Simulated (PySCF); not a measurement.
# CHO···H2O···C2H2N: magnetic exchange, part 2 of 2

PySCF 2.14.0. Atoms count from 0.

### 6 Magnetic exchange: HF/pcseg-1

Job settings and geometry (Å):

```
{"job": {"kind": "bs", "xc": "HF", "basis": "pcseg-1", "rks": true, "x2c": false}, "charge": 0, "high_spin_multiplicity": 3, "spin_sites": [[[0, 1, 2], 1], [[3, 4, 5, 6, 7], 1]]}
C      0.009100     0.161400    -3.262100
O     -1.061500     0.657800    -3.262100
H      0.980400     0.674100    -3.262100
C      0.009100     0.161400     2.258300
C      0.009800    -1.193100     2.258400
N      0.009300    -2.355700     2.258400
H      0.935600     0.706600     2.258400
H     -0.919200     0.703400     2.258400
O      0.009100     0.540800    -0.501800
H      0.009100    -0.028300    -1.274100
H      0.009100    -0.028400     0.270300
```

Method: HF/pcseg-1 high-spin, broken-symmetry and restricted single points, gas phase.

What it wrote:

```text
high-spin state, multiplicity 3
final grid: 93896 points
cycle   1  E = -320.2389206326  dE =  6.642e-01  |g| = 6.393e-01  |ddm| = 2.324e+00
cycle   2  E = -320.3599165829  dE = -1.210e-01  |g| = 5.092e-01  |ddm| = 7.961e-01
cycle   3  E = -320.4628686808  dE = -1.030e-01  |g| = 8.326e-02  |ddm| = 3.649e-01
cycle   4  E = -320.4691664207  dE = -6.298e-03  |g| = 4.172e-02  |ddm| = 1.125e-01
cycle   5  E = -320.4713012169  dE = -2.135e-03  |g| = 2.176e-02  |ddm| = 7.199e-02
cycle   6  E = -320.4722697574  dE = -9.685e-04  |g| = 1.475e-02  |ddm| = 4.245e-02
cycle   7  E = -320.4729741669  dE = -7.044e-04  |g| = 1.019e-02  |ddm| = 4.023e-02
cycle   8  E = -320.4734034628  dE = -4.293e-04  |g| = 8.057e-03  |ddm| = 3.187e-02
cycle   9  E = -320.4737193299  dE = -3.159e-04  |g| = 5.544e-03  |ddm| = 3.205e-02
cycle  10  E = -320.4739330254  dE = -2.137e-04  |g| = 3.426e-03  |ddm| = 3.460e-02
cycle  11  E = -320.4740103996  dE = -7.737e-05  |g| = 1.928e-03  |ddm| = 2.143e-02
cycle  12  E = -320.4740345586  dE = -2.416e-05  |g| = 1.035e-03  |ddm| = 1.305e-02
cycle  13  E = -320.4740390368  dE = -4.478e-06  |g| = 6.556e-04  |ddm| = 3.951e-03
cycle  14  E = -320.4740408948  dE = -1.858e-06  |g| = 3.061e-04  |ddm| = 3.425e-03
cycle  15  E = -320.4740411308  dE = -2.359e-07  |g| = 1.832e-04  |ddm| = 9.143e-04
cycle  16  E = -320.4740412114  dE = -8.067e-08  |g| = 1.378e-04  |ddm| = 4.016e-04
cycle  17  E = -320.4740412791  dE = -6.763e-08  |g| = 1.140e-04  |ddm| = 3.666e-04
cycle  18  E = -320.4740413466  dE = -6.749e-08  |g| = 9.026e-05  |ddm| = 4.285e-04
cycle  19  E = -320.4740414050  dE = -5.841e-08  |g| = 6.597e-05  |ddm| = 5.103e-04
cycle  20  E = -320.4740414400  dE = -3.501e-08  |g| = 4.074e-05  |ddm| = 4.982e-04
cycle  21  E = -320.4740414508  dE = -1.086e-08  |g| = 2.141e-05  |ddm| = 3.377e-04
cycle  22  E = -320.4740414529  dE = -2.053e-09  |g| = 1.391e-05  |ddm| = 1.030e-04
converged SCF energy = -320.4740414529

broken-symmetry state, M_S = 0, start: spins of the second site flipped
final grid: 93896 points
cycle   1  E = -320.4649177289  dE = -1.616e-02  |g| = 5.572e-02  |ddm| = 1.423e-01
cycle   2  E = -320.4691775231  dE = -4.260e-03  |g| = 3.355e-02  |ddm| = 7.228e-02
cycle   3  E = -320.4718503395  dE = -2.673e-03  |g| = 1.755e-02  |ddm| = 8.025e-02
cycle   4  E = -320.4725453904  dE = -6.951e-04  |g| = 1.385e-02  |ddm| = 3.366e-02
cycle   5  E = -320.4731289202  dE = -5.835e-04  |g| = 9.195e-03  |ddm| = 3.597e-02
cycle   6  E = -320.4735626428  dE = -4.337e-04  |g| = 6.735e-03  |ddm| = 3.574e-02
cycle   7  E = -320.4739130170  dE = -3.504e-04  |g| = 3.876e-03  |ddm| = 4.655e-02
cycle   8  E = -320.4740146597  dE = -1.016e-04  |g| = 2.322e-03  |ddm| = 2.501e-02
cycle   9  E = -320.4740400349  dE = -2.538e-05  |g| = 1.537e-03  |ddm| = 1.046e-02
cycle  10  E = -320.4740509407  dE = -1.091e-05  |g| = 9.480e-04  |ddm| = 6.772e-03
cycle  11  E = -320.4740552336  dE = -4.293e-06  |g| = 4.387e-04  |ddm| = 5.014e-03
cycle  12  E = -320.4740558600  dE = -6.264e-07  |g| = 2.226e-04  |ddm| = 1.822e-03
cycle  13  E = -320.4740559801  dE = -1.201e-07  |g| = 1.338e-04  |ddm| = 6.192e-04
cycle  14  E = -320.4740560176  dE = -3.750e-08  |g| = 1.005e-04  |ddm| = 3.057e-04
cycle  15  E = -320.4740560439  dE = -2.637e-08  |g| = 8.327e-05  |ddm| = 1.878e-04
cycle  16  E = -320.4740560728  dE = -2.883e-08  |g| = 7.099e-05  |ddm| = 2.396e-04
cycle  17  E = -320.4740561130  dE = -4.025e-08  |g| = 4.909e-05  |ddm| = 4.284e-04
cycle  18  E = -320.4740561371  dE = -2.409e-08  |g| = 2.695e-05  |ddm| = 4.778e-04
cycle  19  E = -320.4740561408  dE = -3.739e-09  |g| = 1.750e-05  |ddm| = 1.949e-04
converged SCF energy = -320.4740561408

<S^2> high spin = 2.1791, broken symmetry = 1.1795
E(HS) - E(BS) = 3.22 cm-1
J_noodleman = -3.22 cm-1
J_unprojected = -1.61 cm-1
J_yamaguchi = -3.22 cm-1

restricted closed-shell singlet
final grid: 93896 points
cycle   1  E = -319.7433008345  dE =  3.831e-01  |g| = 1.151e+00  |ddm| = 2.591e+00
cycle   2  E = -319.6671166222  dE =  7.618e-02  |g| = 1.405e+00  |ddm| = 2.871e+00
cycle   3  E = -320.1428139400  dE = -4.757e-01  |g| = 5.360e-01  |ddm| = 8.826e-01
cycle   4  E = -320.2755836928  dE = -1.328e-01  |g| = 2.076e-01  |ddm| = 1.699e+00
cycle   5  E = -320.2835187055  dE = -7.935e-03  |g| = 1.382e-01  |ddm| = 1.386e-01
cycle   6  E = -320.2890975695  dE = -5.579e-03  |g| = 5.854e-02  |ddm| = 1.190e-01
cycle   7  E = -320.2905058881  dE = -1.408e-03  |g| = 9.170e-03  |ddm| = 9.255e-02
cycle   8  E = -320.2905987383  dE = -9.285e-05  |g| = 5.317e-03  |ddm| = 2.932e-02
cycle   9  E = -320.2906329052  dE = -3.417e-05  |g| = 6.091e-03  |ddm| = 2.536e-02
cycle  10  E = -320.2906471390  dE = -1.423e-05  |g| = 2.589e-03  |ddm| = 8.547e-03
cycle  11  E = -320.2906506516  dE = -3.513e-06  |g| = 6.733e-04  |ddm| = 6.343e-03
cycle  12  E = -320.2906511249  dE = -4.733e-07  |g| = 1.482e-04  |ddm| = 2.812e-03
cycle  13  E = -320.2906511741  dE = -4.917e-08  |g| = 6.837e-05  |ddm| = 9.745e-04
cycle  14  E = -320.2906511818  dE = -7.744e-09  |g| = 4.541e-05  |ddm| = 3.360e-04
converged SCF energy = -320.2906511818
```

Run time: 4.1 s. Hardware: 1 thread of AMD EPYC 9R14, shared host; peak memory 0.33 GiB.

The high-spin determinant is itself spin-contaminated (⟨S²⟩ 2.18 against 2.00), which the projection doesn't allow for.

In short:

| quantity | value |
| --- | --- |
| J (Yamaguchi) | -3 cm⁻¹ |
| low less high spin, projected | 0.0 kcal/mol |
| closed shell less high spin (no spin gap: the broken-symmetry state lies far lower) | 115.1 kcal/mol |

### 7 Spin gaps side by side

J for H = −2J S1·S2; the gap is low spin less high spin (projected; unprojected where the broken-symmetry state collapsed; or NEVPT2):

| step | level | geometry | J (cm⁻¹) | gap (kcal/mol) | time |
| --- | --- | --- | --- | --- | --- |
| 2 | CASSCF and SC-NEVPT2/def2-SVP (2,2) | one | -5 | 0.0 | 4 s |
| 3 | HF/def2-SVP | one | -4 | 0.0 | 2.4 s |
| 4 | r2SCAN/def2-SVP | one | -17 | -0.1 | 78 s |
| 5 | CASSCF and SC-NEVPT2/def2-SVP (6,6) | one | -4 | 0.0 | 1.2 s |
| 6 | HF/pcseg-1 | one | -3 | 0.0 | 4.1 s |

CASSCF times leave out a start SCF that an earlier step had already made.

### 8 Summary of results

The summary covers parts 1 to 2.

```
                                                                 quantity                                          value
                 J (CASSCF) (step 2, CASSCF and SC-NEVPT2/def2-SVP (2,2))                                        -3 cm⁻¹
                 J (NEVPT2) (step 2, CASSCF and SC-NEVPT2/def2-SVP (2,2))                                        -5 cm⁻¹
low less high spin (NEVPT2) (step 2, CASSCF and SC-NEVPT2/def2-SVP (2,2))                                   0.0 kcal/mol
         diradical index y0 (step 2, CASSCF and SC-NEVPT2/def2-SVP (2,2))                                           0.98
                                                                        J  -17 (r2SCAN/def2-SVP) to -3 cm⁻¹ (HF/pcseg-1)
```

What this shows: In steps 3, 6 the high-spin state is spin-contaminated, so J is rough. The levels with a meaningful J put the low-spin state lower (antiferromagnetic coupling), from -17 to -3 cm⁻¹. The functionals give up to 4 times the NEVPT2 value: they tend to spread the spin over bridges and ligands, while a small active space tends to give too little.
